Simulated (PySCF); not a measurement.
# Level of theory and bond dissociation enthalpies: vinyl bromide

Structure: `C=CBr` (C2H3Br). Non-hydrogen atoms are numbered in `[CH2:1]=[CH:2][Br:3]`.

All levels share the PBE0-D3(BJ)/def2-SVP structures and the PBE0-D3(BJ)/def2-SVP thermal terms; only the single-point energies (PySCF) change. Values are bond dissociation enthalpies (298 K, kJ/mol).

```
                          level  C2–H   time
       M06-L/def2-TZVP (grid 3)   424   39 s
                 OPBE/def2-TZVP   427   23 s
         PBE0-D3(BJ)/def2-SV(P)   430  6.2 s
           PBE-D3(BJ)/def2-TZVP   431   21 s
                HSE06/def2-TZVP   432   30 s
          BLYP-D3(BJ)/def2-TZVP   433   23 s
            PBE0-D3(BJ)/cc-pVDZ   434  6.6 s
          PBE0-D3(BJ)/def2-TZVP   435      –
       PBE0-D3(BJ)/ma-def2-TZVP   435   18 s
         PBE0-D3(BJ)/def2-TZVPD   436   21 s
                B97-2/def2-TZVP   436   15 s
           PBE0-D3(BJ)/def2-SVP   436  6.9 s
              LC-ωPBE/def2-TZVP   436   32 s
            PBE0-D3(BJ)/pcseg-2   437   17 s
        PBE0-D3(BJ)/ma-def2-SVP   437  8.2 s
            PBE0-D3(BJ)/cc-pVTZ   437   18 s
         M06/def2-TZVP (grid 3)   438   31 s
            PBE0-D3(BJ)/pcseg-1   439  6.1 s
 TPSS-D3(BJ)/def2-TZVP (grid 3)   439   39 s
             PBE0-D3(BJ)/6-31G*   440  6.4 s
            BHandHLYP/def2-TZVP   441   14 s
          BP86-D3(BJ)/def2-TZVP   443   23 s
         B3LYP-D3(BJ)/def2-TZVP   443   14 s
     CAM-B3LYP-D3(BJ)/def2-TZVP   446   18 s
      M06-2X/def2-TZVP (grid 3)   448   31 s
              PBE0-D3(BJ)/6-31G   453  4.7 s
ωB97M-D3(BJ)/def2-TZVP (grid 3)   454   32 s
                  LDA/def2-TZVP   476   26 s
```

Times are wall times for all single points of a level on 1 thread of Arm Neoverse V1, a shared host; the dash marks the run that also made the structures. BLYP, BP86, HSE06, LC-ωPBE, LDA, M06-L, OPBE, PBE, TPSS ran on a slower path of this set-up, which computes the density-fitting integrals anew in every SCF cycle while the other levels store them. So the times needn't show the usual order of cost, and those levels read slower than they are.

The spread: 51 kJ/mol, from 424 to 476.

Caveats: spin-orbit coupling is left out of the energies, which matters for open shells on the heavier atoms; atoms from Ga to Kr are treated without relativity.

Differences come from unrounded values, so a last digit can differ from that of the printed terms.
